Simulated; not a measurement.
Width of the whole s-p valence band of rock-salt MgO at several levels of theory

No measured band width is given for comparison.

```
level (code)                              value (eV)  cell (Å³/atom)
----------------------------------------  ----------  --------------
LDA                                   17.02            9.31
PBE                                   17.27            9.31
PBEsol                                17.21            9.31
RPBE                                  17.34            9.31
PBE-D3(BJ)                            17.27            9.31
rVV10                                 17.07            9.61
r²SCAN-D4                             18.27            9.22
r²SCAN+rVV10                          18.27            9.23
dielectric-dependent PBE hybrid       19.25            9.31
r²SCAN0                               19.46            9.31
r²SCANh                               18.77            9.21
Hartree–Fock                          23.30            9.31
```

Widths are read from band energies on the run's k points.  The dielectric-dependent PBE hybrid took an exact-exchange fraction of 0.312 (1/ε∞ as computed). Values are at the measured cell; PBE-D3(BJ) at the level's own equilibrium cell; rVV10 at the level's own equilibrium cell; r²SCAN-D4 at the level's own equilibrium cell; r²SCAN+rVV10 at the level's own relaxed cell; r²SCANh at the level's own relaxed cell. Cutoffs and k meshes differ between the levels. The program's density-functional and Hartree–Fock values are scalar-relativistic unless marked +SOC, with PAW data made under PBE.

The program is an electronic-structure code.
